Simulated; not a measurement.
# BH2SF (SMILES FBS): RPA@PBE0/def2-SVPD

Aim: the vertical singlet–triplet gap of BH2SF at RPA@PBE0/def2-SVPD, from 2 runs. 

The calculation is run with an electronic-structure code.

59 further runs of the same task are left out: 59 set aside as unsound or not needed.

**1. The molecule**

BH2SF: 5 atoms, total charge 0, spin state singlet. As SMILES, `FBS`. The shape is that of a PBE0-D4/def2-TZVP optimisation. This is one conformer, not always the lowest.

Bond lengths: F1–B2 1.322 Å, B2–S3 1.794 Å, B2–H4 1.194 Å, S3–H5 1.342 Å. Angles: F1–B2–S3 117.9°, F1–B2–H4 119.5°, S3–B2–H4 122.6°, B2–S3–H5 94.9°.

**2. A single-point energy at RPA@PBE0/def2-SVPD**

job.yaml

```yaml
crystal:
  periodic: [false, false, false]
  atoms:
    - {symbol: F, position_ang: [-1.119100, -0.905900, -1.069200]}
    - {symbol: B, position_ang: [-0.412800, -0.339100, -0.106100]}
    - {symbol: S, position_ang: [0.972400, 0.698600, -0.579400]}
    - {symbol: H, position_ang: [-0.712000, -0.530900, 1.033700]}
    - {symbol: H, position_ang: [1.321400, 1.003700, 0.679600]}
basis:
  gaussian:
    orbitals: def2-SVPD
accuracy: high
hamiltonian:
  xc: {name: PBE0}
magnetization:
  spin_polarized: false
correlation:
  method: rpa
  frozen_orbitals: {B: 1, F: 1, H: 0, S: 5}
```

The run is started by

```console
$ dft run job.yaml --threads 1 --pin off --max-ram 2610MiB --events-out events.jsonl --progress --plain --runs-dir runs
```

The log of the run:

```text
Warning: RAYON_NUM_THREADS=1 ignored (pool sized by the plan → 1); use --threads N
Functional definition: PBE0
  name "PBE0"
  parameter a = 0.25
  parameter kappa = 0.804
  parameter beta = 0.06672455060314922
  exchange = (1 - a)*pbe_x(kappa = kappa, mu = beta*pi^2/3) + a*exact_x
  correlation = pbe_c(beta = beta)
1673 factors; integrals over basis functions are off by at most 3.4e-9 eV
mean field evaluation 1: about -14248.9666 eV, gradient 2.6e1 eV
mean field evaluation 2: about -14248.9668 eV, gradient 2.6e1 eV
mean field evaluation 4: about -14250.1293 eV, gradient 3.8e0 eV
mean field evaluation 8: about -14250.1605 eV, gradient 5.3e-2 eV
mean field evaluation 16: about -14250.1605 eV, gradient 1.4e-6 eV
mean field -14250.16051527 eV, -523.6837398306 hartree, gradient 2.0e-8 eV, S^2 0.000000; 0 other end points of the search recorded, 0 dependent functions left out
7 core orbitals not correlated: weight in the atoms' cores, before any rotation towards them, 1.000 or more for the frozen orbitals, at most 0.000 for the correlated occupied ones
reference -14222.60214689 eV, -522.6709884723 hartree; 9, 9 occupied and 70, 70 virtual orbitals, 1673 factors
Total energy: -14239.28589548 eV, -523.2841049241 hartree
```

Wall time 8.4 s (1 thread of Arm Neoverse V1, shared host); peak memory 0.23 GiB.

**3. The triplet, same level**

molecule.yaml

```yaml
crystal:
  periodic: [false, false, false]
  atoms:
    - {symbol: F, position_ang: [-1.119100, -0.905900, -1.069200]}
    - {symbol: B, position_ang: [-0.412800, -0.339100, -0.106100]}
    - {symbol: S, position_ang: [0.972400, 0.698600, -0.579400]}
    - {symbol: H, position_ang: [-0.712000, -0.530900, 1.033700]}
    - {symbol: H, position_ang: [1.321400, 1.003700, 0.679600]}
basis:
  gaussian: {orbitals: def2-SVPD}
magnetization: {spin_polarized: true, initial_magnetization: 2}
hamiltonian: {xc: pbe0}
correlation: {method: rpa, frozen_orbitals: {B: 1, F: 1, H: 0, S: 5}}
accuracy: high
```

The run is started by

```console
$ dft run molecule.yaml --threads 1 --pin off --max-ram 2610MiB --events-out events.jsonl --progress --plain --runs-dir runs
```

The log of the run, shortened:

```text
Warning: RAYON_NUM_THREADS=1 ignored (pool sized by the plan → 1); use --threads N
[... 2 set-up lines as earlier in the session ...]
[...]
1671 factors; integrals over basis functions are off by at most 3.4e-9 eV
[...]
mean field -14244.62030210 eV, -523.4801407517 hartree, gradient 4.8e-8 eV, S^2 2.008951; 6 other end points of the search recorded, 0 dependent functions left out
7 core orbitals not correlated: weight in the atoms' cores, before any rotation towards them, 1.000 or more for the frozen orbitals, at most 0.000 for the correlated occupied ones
reference -14217.32295998 eV, -522.4769819315 hartree; 10, 8 occupied and 69, 71 virtual orbitals, 1671 factors
Total energy: -14233.58971284 eV, -523.0747740732 hartree
```

It took 38 s on 1 thread of Arm Neoverse V1, shared host; peak memory 0.4 GiB.

**4. Results**

Level: RPA@PBE0/def2-SVPD, 7 core orbitals frozen.

| quantity | value |
| --- | --- |
| singlet: total energy | -523.28410 Eh |
| singlet: RPA correlation energy (valence) | -613.1 mEh |
| triplet: total energy | -523.07477 Eh |
| triplet: RPA correlation energy (valence) | -597.8 mEh |
| triplet: ⟨S²⟩ of the reference determinant | 2.009 |
| vertical energy of the triplet above the singlet | 5.696 eV |

**Reading.** At this shape the triplet lies 5.70 eV (550 kJ/mol) above the singlet.
